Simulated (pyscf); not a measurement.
Elementary routes open to SiH₂ [singlet] + H₂C=CH₂ in the gas phase (singlet surface):
A. SiH₄ + HC≡CH (C–H, C–H broken; H–Si, H–Si formed)
B. H₃C–CH=SiH₂ (C–H broken; C–Si, C–H formed)

Optimised with ωB97X-D3(BJ)/def2-SVP in PySCF. Correlated levels are frozen-core, on RHF or UHF. ΔMP2 is the change of the MP2 total energy from the triple- to the quadruple-zeta basis.

Question: Rank the routes by free-energy barrier at 298 K, lowest first, for CCSD(T)/def2-TZVPP + ΔMP2(QZVPP) energies (ideal gas, 1 atm, RRHO with modes under 100 cm⁻¹ raised to 100, one conformer, R ln 2 for chiral ones without a mode under 150 cm⁻¹).

Answer: B (126.6 kJ/mol), A (220.2 kJ/mol)

Route B is the fastest of these, ahead of the next by 93.6 kJ/mol. The most stable products are those of B (ΔG = -102.2 kJ/mol), so kinetics and thermodynamics agree. At 1200 K B is still the fastest. B: On the reactant side the descent ends in a bound adduct (not fully relaxed), 70.2 kJ/mol under the separated species and 155.4 kJ/mol under the saddle at ωB97X-D3(BJ)/def2-TZVP. Only these routes are compared; each barrier is that of the saddle found, and lower ones may exist. A restricted solution here is unstable towards spin polarisation, so biradical character is likely and single-reference numbers are less safe. The CCSD(T) − MP2 part came from the unnamed code, without density fitting, on the same reference. The largest closed-shell T1 diagnostic is 0.043, which may signal static correlation.
